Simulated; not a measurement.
The input, for the program:

```yaml
crystal:
  periodic: [false, false, false]
  atoms:
    - {symbol: W, position_ang: [0.000000, 0.000000, 0.000000]}
    - {symbol: H, position_ang: [0.000000, 0.000000, 1.689971]}
basis:
  gaussian: {orbitals: def2-TZVP}
magnetization: {spin_polarized: false, initial_magnetization: 5}
correlation: {method: full_ci, electrons: outside_noble_gas}
```

```sh
$ dft run in.yaml --threads 1 --pin off --events-out ev --progress --plain --max-ram 2393MiB
```

**Question.** One thing in this input was set wrong on purpose, beside settings that are merely unusual. What is the gravest fault, and what does the program do?

**Answer.** A method name that the input doesn't accept. How the run ends: refused.
```
Error: YAML parse error: error: line 9 column 23: unknown variant `full_ci`, expected one of mp2, rpa, ccsd, ccsd_t, bccd, bccd_t, ccsdt, ccsdt_q, ccsdt_q_b, ccsdtq, fci, sc_nevpt2, fic_nevpt4_sd, fic_mrcisd_q, fic_mrcisd_q_relaxed
 --> <input>:9:23
  |
7 |   gaussian: {orbitals: def2-TZVP}
8 | magnetization: {spin_polarized: false, initial_magnetization: 5}
9 | correlation: {method: full_ci, electrons: outside_noble_gas}
  |                       ^ unknown variant `full_ci`, expected one of mp2, rpa, ccsd, ccsd_t, bccd, bccd_t, ccsdt, ccsdt_q, ccsdt_q_b, ccsdtq, fci, sc_nevpt2, fic_nevpt4_sd, fic_mrcisd_q, fic_mrcisd_q_relaxed
```

Cost: the CCSD(T)/def2-TZVP run behind this (2 atoms in its input) lasted 0.03 s of wall time on one thread of Intel Xeon 6975P-C. The host was shared with other jobs. The program was a development build.
